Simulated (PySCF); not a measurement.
The numbers are results of M06-2X/def2-TZVP // B3LYP-D3(BJ)/def2-TZVP (PySCF), not measurements. All species are isolated molecules in the gas phase. One relaxed conformer stands for a flexible species; it need not be the lowest. Excitations are Tamm–Dancoff values on a coarser integration grid. The basis has no diffuse functions, so Rydberg states are missing or too high.

Reference species (SMILES): `O=CN` (neutral, multiplicity 1).

```yaml
T1 excitation (TDA): 5.16 eV
HOMO–LUMO gap: 10.84 eV
S1 oscillator strength: 0.001
S1–T1 gap (TDA): 0.43 eV
```

Changed species: `C(C=O)C` (C–C–C–O torsion 124°) (X = ethyl; the reference has X = amino).

Task: Predict the effect on the T1 excitation (TDA), HOMO–LUMO gap, S1 oscillator strength and S1–T1 gap (TDA).

Result: the T1 excitation (TDA) drops by 1.56 eV, to 3.60 eV; the HOMO–LUMO gap falls by 1.46 eV, to 9.38 eV; the S1 oscillator strength stays essentially unchanged; the S1–T1 gap (TDA) rises by 0.07 eV, to 0.50 eV.
